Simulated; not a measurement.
**A basis-limit estimate, worked out**

An elementary step of C₂H₃Cl₂F, singlet (C₂H₃Cl₂F (FC(Cl)CCl) → C₂H₂Cl₂ (ClC=CCl) + HF; bonds formed: F1–H8; bonds broken: F1–C2, C5–H8). “Start” is the structure reached by relaxing down from the saddle towards the reactants; PBE0-D4/def2-TZVP structures. The saddle:

F1  (-1.538, -0.721, -0.529)
C2  (0.345, -0.592, -0.158)
H3  (0.584, -0.808, -1.191)
Cl4  (0.588, -1.863, 0.924)
C5  (0.158, 0.721, 0.313)
Cl6  (0.599, 2.023, -0.759)
H7  (0.332, 0.926, 1.361)
H8  (-1.068, 0.314, 0.039)
(Å)

Computed with an electronic-structure code (basis: def2-TZVPP and def2-QZVPP); correlated methods freeze the cores.

Energies in eV:

| quantity | saddle | start |
| --- | --- | --- |
| Hartree–Fock, triple zeta (X = 3) | -29820.30453 | -29824.07925 |
| Hartree–Fock, quadruple zeta (X = 4) | -29821.21476 | -29824.98432 |
| MP2 correlation, X = 3 | -26.99842 | -26.24717 |
| MP2 correlation, X = 4 | -29.34696 | -28.58082 |
| CCSD(T) correlation, X = 3 | -29.29501 | -28.58884 |

Task: Work out the barrier at the basis limit: extrapolate Hartree–Fock as E(X) = E∞ + A exp(−7.88 √X) and the MP2 correlation as E(X) = E∞ + B X^−2.97 (the exponents that Neese and Valeev fitted for def2-TZVPP and QZVPP), then add CCSD(T) − MP2 in triple zeta.

Result: Each step is linear, so take the differences first (saddle − start): Hartree–Fock 3.77472 (X = 3) and 3.76956 (X = 4); MP2 correlation -0.75125 and -0.76614; CCSD(T) correlation -0.70617.
Two points give E∞ = E(4) + w [E(4) − E(3)], with w = 1/(exp(7.88 (2 − √3)) − 1) = 0.1377 for Hartree–Fock and w = 1/((4/3)^2.97 − 1) = 0.7407 for the correlation.
Hartree–Fock: 3.76956 + 0.1377 × (-0.00516) = 3.7688 eV.
MP2 correlation: -0.76614 + 0.7407 × (-0.01489) = -0.7772 eV.
CCSD(T) − MP2: -0.70617 − (-0.75125) = 0.0451 eV.
Sum: 3.7688 + (-0.7772) + 0.0451 = 3.0367 eV, or 70.03 kcal/mol. Plain CCSD(T) in triple zeta gives 3.0686 eV, so the larger basis shifts the result by -0.0319 eV.

T1 diagnostic: at most 0.019.

For scale, one of the runs: CCSD(T)/def2-TZVPP, 219 basis functions (an equivalent command: `dft run in.yaml --threads 4`). The run took 81 s on 4 CPU threads (shared host), with 3.4 GiB of host memory at its peak.
